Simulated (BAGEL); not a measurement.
# CCl4 (SMILES ClC(Cl)(Cl)Cl): B3LYP/def2-SVP (density fitting with cc-pvqz-jkfit)

What is the energy change on altering one bond length of CCl4 at B3LYP/def2-SVP (density fitting with cc-pvqz-jkfit)? 

The results are computed with BAGEL 1.2.2.

6 further runs of the same task are left out: 5 that didn't finish, 1 set aside as unsound or not needed.

## 1. The structure to begin with

CCl4 has 5 atoms, charge 0, and is taken as a singlet. As SMILES, `ClC(Cl)(Cl)Cl`. Geometry: relaxed at PBE0-D4/def2-TZVP.

Bond lengths: Cl1–C2 1.763 Å, C2–Cl3 1.763 Å, C2–Cl4 1.763 Å, C2–Cl5 1.763 Å. Angles: Cl1–C2–Cl3 109.5°, Cl1–C2–Cl4 109.5°, Cl1–C2–Cl5 109.5°, Cl3–C2–Cl4 109.5°, Cl3–C2–Cl5 109.5°, Cl4–C2–Cl5 109.5°.

## 2. The energy at B3LYP/def2-SVP (density fitting with cc-pvqz-jkfit)

Input file dft.json:

```json
{ "bagel" : [

{
  "title" : "molecule",
  "basis" : "svp",
  "df_basis" : "cc-pvqz-jkfit",
  "angstrom" : true,
  "geometry" : [
    { "atom" : "Cl", "xyz" : [      -0.668000,       0.146960,       1.624600 ] },
    { "atom" : "C", "xyz" : [      -0.000030,       0.000120,      -0.000100 ] },
    { "atom" : "Cl", "xyz" : [       1.442040,      -1.012680,       0.047270 ] },
    { "atom" : "Cl", "xyz" : [      -1.198720,      -0.733970,      -1.063930 ] },
    { "atom" : "Cl", "xyz" : [       0.424690,       1.599560,      -0.607850 ] }
  ]
},

{ "title" : "ks", "xc_func" : "b3lyp" },

{ "title" : "print", "file" : "orbitals.molden", "orbitals" : true }

]}
```

Command:

```console
$ BAGEL_NUM_THREADS=1 BAGEL dft.json > dft.out
```

Log:

```text
* using 1 threads per process

  ===============================================================
  ===============================================================

  *** Geometry ***

  { "atom" : "Cl", "xyz" : [     -1.262337,      0.277714,      3.070049 ] },
  { "atom" : "C", "xyz" : [     -0.000057,      0.000227,     -0.000189 ] },
  { "atom" : "Cl", "xyz" : [      2.725061,     -1.913688,      0.089327 ] },
  { "atom" : "Cl", "xyz" : [     -2.265253,     -1.387002,     -2.010536 ] },
  { "atom" : "Cl", "xyz" : [      0.802548,      3.022730,     -1.148670 ] },

  Number of auxiliary basis functions:      698

  Since a DF basis is specified, we compute 2- and 3-index integrals:
    o Being stored without compression. Storage requirement is 0.041 GB

  Number of basis functions:       86
  Number of electrons      :       74

    * METHOD: MOLECULE                             0.32

  *** Kohn-Sham DFT ***

    * Removing 10237 points whose weight is below 1.00e-10
    * Grid points: 64293

  === Nuclear Repulsion ===
   441.2275597820

       - DIIS with orbital gradients will be used.

  === KS iteration (b3lyp / svp) ===
      0      -1846.19873034          0.14736847           0.38
      1      -1861.39106732          0.11789859           0.35
      2      -1846.37704735          0.20165349           0.35
      3      -1877.19719204          0.03981600           0.33
      4      -1878.00164630          0.02317424           0.33
      5      -1878.30704739          0.00230451           0.33
      6      -1878.31221173          0.00060113           0.33
      7      -1878.31243340          0.00003764           0.34
      8      -1878.31243623          0.00000626           0.33
      9      -1878.31243628          0.00000032           0.31
     10      -1878.31243628          0.00000026           0.34
     11      -1878.31243628          0.00000002           0.34
     12      -1878.31243628          0.00000002           0.33
     13      -1878.31243628          0.00000000           0.34
    * SCF iteration converged.

    * Permanent dipole moment:
           (    0.000119,    -0.000067,     0.000052) a.u.

    * METHOD: KS                                   5.00

    * METHOD: PRINT                                0.01

  ===============================================================
```

Run time: 5.7 s. Hardware: 1 thread of Intel Xeon 6975P-C (Granite Rapids), shared host; peak memory 0.35 GiB.

## 3. The distorted shape, same level

Input file calc.json:

```json
{ "bagel" : [

{
  "title" : "molecule",
  "basis" : "svp",
  "df_basis" : "cc-pvqz-jkfit",
  "angstrom" : true,
  "geometry" : [
    { "atom" : "Cl", "xyz" : [   -1.001996,    0.220382,    2.436977 ] },
    { "atom" : "C", "xyz" : [   -0.000030,    0.000120,   -0.000100 ] },
    { "atom" : "Cl", "xyz" : [    1.442040,   -1.012680,    0.047270 ] },
    { "atom" : "Cl", "xyz" : [   -1.198720,   -0.733970,   -1.063930 ] },
    { "atom" : "Cl", "xyz" : [    0.424690,    1.599560,   -0.607850 ] }
  ]
},
{ "title" : "ks", "xc_func" : "b3lyp" },
{ "title" : "print", "file" : "orbitals.molden", "orbitals" : true }

]}
```

Command:

```console
$ BAGEL_NUM_THREADS=1 BAGEL calc.json > calc.out
```

Log:

```text
* using 1 threads per process

  ===============================================================
  ===============================================================

  *** Geometry ***

  { "atom" : "Cl", "xyz" : [     -1.893498,      0.416462,      4.605219 ] },
  { "atom" : "C", "xyz" : [     -0.000057,      0.000227,     -0.000189 ] },
  { "atom" : "Cl", "xyz" : [      2.725061,     -1.913688,      0.089327 ] },
  { "atom" : "Cl", "xyz" : [     -2.265253,     -1.387002,     -2.010536 ] },
  { "atom" : "Cl", "xyz" : [      0.802548,      3.022730,     -1.148670 ] },

  Number of auxiliary basis functions:      698

  Since a DF basis is specified, we compute 2- and 3-index integrals:
    o Being stored without compression. Storage requirement is 0.041 GB

  Number of basis functions:       86
  Number of electrons      :       74

    * METHOD: MOLECULE                             0.32

  *** Kohn-Sham DFT ***

    * Removing 9291 points whose weight is below 1.00e-10
    * Grid points: 65239

  === Nuclear Repulsion ===
   397.8876156955

       - DIIS with orbital gradients will be used.

  === KS iteration (b3lyp / svp) ===
      0      -1845.08393670          0.13054747           0.35
      1      -1767.09198364          0.08800792           0.33
      2      -1664.89455234          0.15411398           0.32
      3      -1855.50657190          0.08800074           0.33
      4      -1858.03045068          0.10248927           0.36
      5      -1858.05758629          0.11574271           0.33
      6      -1857.93078088          0.11770445           0.34
      7      -1831.85654626          0.13464714           0.33
      8      -1874.98788093          0.05126320           0.33
      9      -1877.47262111          0.02530746           0.34
     10      -1877.97270088          0.01024150           0.32
     11      -1877.76929155          0.01553290           0.34
     12      -1878.22285239          0.00352714           0.34
     13      -1878.23764324          0.00225831           0.33
     14      -1878.24068874          0.00127853           0.34
     15      -1878.24264100          0.00054595           0.33
     16      -1878.24301996          0.00014495           0.34
     17      -1878.24304704          0.00003884           0.34
     18      -1878.24304871          0.00000590           0.34
     19      -1878.24304874          0.00000405           0.34
     20      -1878.24304875          0.00000062           0.33
     21      -1878.24304875          0.00000017           0.33
     22      -1878.24304875          0.00000012           0.34
     23      -1878.24304875          0.00000004           0.33
     24      -1878.24304875          0.00000001           0.33
    * SCF iteration converged.

    * Permanent dipole moment:
           (   -0.493616,     0.108656,     1.200847) a.u.

    * METHOD: KS                                   8.62

    * METHOD: PRINT                                0.01

  ===============================================================
```

Wall time 9.3 s (1 thread of Intel Xeon 6975P-C (Granite Rapids), shared host); peak memory 0.35 GiB.

## 4. Outcome

Level: B3LYP/def2-SVP (density fitting with cc-pvqz-jkfit).

```
                                                          quantity           value
                                         first shape: total energy  -1878.31244 Eh
                                        first shape: dipole moment          0.00 D
                                          first shape: HOMO energy        -8.51 eV
                                          first shape: LUMO energy        -0.84 eV
                                        first shape: HOMO–LUMO gap         7.67 eV
                                     distorted shape: total energy  -1878.24305 Eh
                                    distorted shape: dipole moment          3.31 D
                                      distorted shape: HOMO energy        -7.62 eV
                                      distorted shape: LUMO energy        -4.81 eV
                                    distorted shape: HOMO–LUMO gap         2.82 eV
energy change with the Cl1–C2 bond stretched from 1.763 to 2.644 Å        1.888 eV
```

**Reading.** One bond (distorted shape) is far stretched, which a spin-restricted single reference describes badly; a broken-symmetry solution may lie lower. With the Cl1–C2 bond stretched from 1.763 to 2.644 Å the energy rises by 1.89 eV (44 kcal/mol). The first shape isn't relaxed at this level, so the change isn't measured from a minimum. A restricted reference can't describe the breaking bond well at this length.
